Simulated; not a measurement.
Reactions of C₃H₅ClO (`CC(Cl)=CO`).

Isolated molecules relaxed with PBE0-D4/def2-TZVP; ΔE leaves out vibrations. CBS: MP2 limit from def2 TZ/QZ plus the TZ coupled-cluster correction, frozen cores. This one scheme is used for every species, atoms too. Double bonds are as drawn, so ΔE can hold a change between cis and trans. DFT in def2-TZVPP. Open shells (•) are unrestricted, without spin–orbit coupling. Spin–orbit coupling would lower the free atoms: a little for C, Cl, O. Each species was taken in one conformer, which may not be the lowest.

```tsv
reaction	CCSD(T)/CBS(def2) (kJ/mol)
`C/C(Cl)=C\O` → `OC/C=C/Cl`	21
`C/C(Cl)=C\O` + HCl → `C/C(Cl)=C\Cl` + H₂O	-17
`C/C(Cl)=C\O` + H₂S → `C/C(S)=C/O` + HCl	?
`C/C(Cl)=C\O` + CH₃NH₂ → dimethylamine + `O/C=C\Cl`	25
`C/C(Cl)=C\O` + H₂ → `C=C(C)Cl` + H₂O	?
`C/C(Cl)=C\O` → `C=C(O)CCl`	-6
`C/C(Cl)=C\O` → 3 C• + Cl• + 5 H• + O•	?
`C/C(Cl)=C\O` + H–F → `C/C(F)=C\O` + HCl	30
`C/C(Cl)=C\O` → `ClC1CCO1`	42
`C/C(Cl)=C\O` → `ClCC1CO1`	62
```

Fill in the missing values. (Best estimate.)

Computed: `C/C(Cl)=C\O` + H₂S → `C/C(S)=C/O` + HCl: -22.6 kJ/mol; `C/C(Cl)=C\O` + H₂ → `C=C(C)Cl` + H₂O: -100.5 kJ/mol; `C/C(Cl)=C\O` → 3 C• + Cl• + 5 H• + O•: +3939.6 kJ/mol.

Largest T1 diagnostic: 0.012, for `O/C=C\Cl`.

Wall-clock times of runs on species here (2 to 11 atoms): PBE0-D4/def2-TZVPP single point (17 runs), 0.05 to 4.3 s each; PBE0-D4/def2-TZVP vibrational analysis (13 runs), 0.15 s to 2.6 min each. They ran on 2 to 4 threads of various AMD EPYC, Arm Neoverse and Intel Xeon processors (where recorded). Some hosts were shared, so the times are rough. The program was a development build.
